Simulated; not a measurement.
System: difluoro(dimethyl)silane, C2H6F2Si (charge 0, singlet). 
Geometry from a B3LYP-D3(BJ)/def2-TZVP optimisation:
```xyz
11

Si     0.0009     0.0310    -0.0062
F      0.0726     1.2283     1.0557
F     -0.0176     0.7265    -1.4492
C     -1.5897    -0.8810     0.2337
C      1.5371    -0.9873     0.1424
H     -2.4411    -0.2061     0.1292
H     -1.6335    -1.3313     1.2275
H     -1.6958    -1.6782    -0.5048
H      1.6080    -1.4415     1.1328
H      1.5457    -1.7885    -0.5995
H      2.4249    -0.3716    -0.0129
```


Property: enthalpy of formation at 298 K (from the atomisation energy, B3LYP-D3(BJ)/def2-TZVP harmonic zero-point and thermal terms from the program, and the atoms' enthalpies of formation in the G2/97 table, which holds older values for B and Si; no spin-orbit terms, and no core term in the frozen-core levels), in eV. Correlated levels leave the core frozen unless marked. UHF or UKS for open shells. Spin-orbit coupling is left out. No relativistic terms. The coupled-cluster limit lacks core correlation, which all-electron functionals hold. CBS marks a two-point X^-3 extrapolation of the correlation energy; Hartree-Fock from the larger set.

```
level                                                program  enthalpy of formation at 298 K (eV)  minus last row
--------------------------------------------  --------------  -----------------------------------  --------------
HF/aug-cc-pV(D+d)Z                                   unnamed                                 1.99           11.72
revPBE/def2-TZVPD                                    unnamed                                -8.20            1.53
r2SCAN-D3(BJ)/def2-TZVPD                     unnamed + dftd3                                -9.59            0.14
PBE0/6-31G*                                          unnamed                                -9.01            0.72
BHLYP-D3(BJ)/def2-TZVPD                      unnamed + dftd3                                -8.35            1.38
BHLYP/def2-TZVPD                                     unnamed                                -8.07            1.66
r2SCANh/def2-TZVPD                                   unnamed                                -9.29            0.44
B2GP-PLYP-D4/def2-TZVPD                      unnamed + dftd4                                -9.02            0.71
MP2/cc-pV(D+d)Z                                      unnamed                                -6.51            3.22
SCS-MP2/aug-cc-pV(T+d)Z                              unnamed                                -9.31            0.42
SCS-MP2/cc-pV(T+d)Z                                  unnamed                                -8.98            0.75
CCSD(T)/aug-cc-pV(D+d)Z                              unnamed                                -6.59            3.14
CCSD(T)/cc-pV(D+d)Z                                  unnamed                                -5.73            4.00
CCSD(T)/aug-cc-pV(T+d)Z                              unnamed                                -8.82            0.91
CCSD(T)/CBS(aug-cc-pV(T+d)Z,aug-cc-pV(Q+d)Z)         unnamed                                -9.73            0.00
```
